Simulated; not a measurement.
Compare A (`CC(C)(C)C=O`) with its isomer B (`C=COC(C)C`).

Gas-phase electronic energies from the program, PBE0-D4/def2-TZVP geometries. CCSD(T)/CBS is the MP2 limit (def2-TZVPP, def2-QZVPP) plus CCSD(T) − MP2 in def2-TZVPP, frozen cores. Functionals use def2-TZVPP. One conformer a species, not always the lowest.

Task: Which isomer does CCSD(T)/CBS put lower? Give the gap. (Best estimate.)

Result: the program gave: A, by 16.6 kcal/mol.

Task: Give E(B) − E(A) in kcal/mol with B2PLYP, ωB97M-V, BLYP-D4, r2SCAN-D4, CCSD(T)/def2-SVP, MP2/def2-TZVPP, HF/def2-TZVPP. (An estimate is asked.)

Result: Computed: B2PLYP 15.9, ωB97M-V 16.4, BLYP-D4 14.5, r2SCAN-D4 15.4, CCSD(T)/def2-SVP 20.6, MP2/def2-TZVPP 19.2, HF/def2-TZVPP 16.1. None reverses the order clearly.

Task: Does the order hold for the free energy at 298.15 K (harmonic terms from PBE0-D4)? (Estimate.)

Result: Computed: Yes: G(B) − G(A) = +17.6 kcal/mol, for one conformer each.

Largest T1 diagnostic: 0.012.

In def2-TZVPP, CCSD(T) changes the Hartree–Fock value by +1.3 kcal/mol (the triples alone add +0.0 kcal/mol) and MP2 changes it by +3.0 kcal/mol. The D4 term adds +0.8 kcal/mol with B3LYP and +0.4 kcal/mol with PBE0; it sums over pairs of atoms, weighted by their polarisabilities, and B3LYP, whose exchange is more repulsive, gets the larger term.

B3LYP here is the variant with VWN-RPA as its local correlation; programs differ in this.

Wall times of runs on species here (16 atoms): PBE0-D4/def2-TZVPP single point (2 runs), 2.1 to 8.5 s each; B97M-V/def2-TZVPP single point (2 runs), 2.9 to 12 s each; wB97M-V/def2-TZVPP single point (2 runs), 6 to 16 s each; PBE0-D4/def2-TZVP vibrational analysis (2 runs), 2.5 to 4.5 min each. They ran on one NVIDIA H100 GPU, with 2 threads of AMD EPYC 7R13. The hosts and some GPUs were shared with other jobs. The program was a development build.
